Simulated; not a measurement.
System: sum formula SiNH4 (charge 0, doublet). It need not be the lowest isomer of its formula. SMILES: N[SiH2]
Geometry from a B3LYP-D3(BJ)/def2-TZVP optimisation:
```xyz
6

Si    -0.6251     0.0767    -0.0245
N      1.1015    -0.0449    -0.0103
H     -1.1414    -1.1445    -0.7060
H     -1.0708     0.1044     1.3977
H      1.6507     0.5645     0.5765
H      1.6028    -0.2838    -0.8524
```
Charge 0, spin multiplicity 2.


Quantity: enthalpy of formation at 298 K (from the atomisation energy, B3LYP-D3(BJ)/def2-TZVP harmonic zero-point and thermal terms from the program, and the atoms' enthalpies of formation in the G2/97 table, which holds older values for B and Si; no spin-orbit terms, and no core term in the frozen-core levels), in kcal/mol. Valence correlation only, unless marked. Open shells are spin-unrestricted. No spin-orbit coupling. No relativistic terms. The coupled-cluster limit lacks core correlation, which all-electron functionals hold. CBS(X,Y): correlation extrapolated as X^-3; Hartree-Fock from the larger set (for Q and 5 zeta extrapolated as (X+1)exp(-9√X)).

| level | program | enthalpy of formation at 298 K (kcal/mol) |
|---|---|---|
| HF/6-31G* | unnamed code | 164.5 |
| HF/aug-cc-pV(Q+d)Z | unnamed code | 148.2 |

**Question.** What does CCSD(T)/CBS(cc-pV(Q+d)Z,cc-pV(5+d)Z) give?

**Answer.** 26.0 kcal/mol
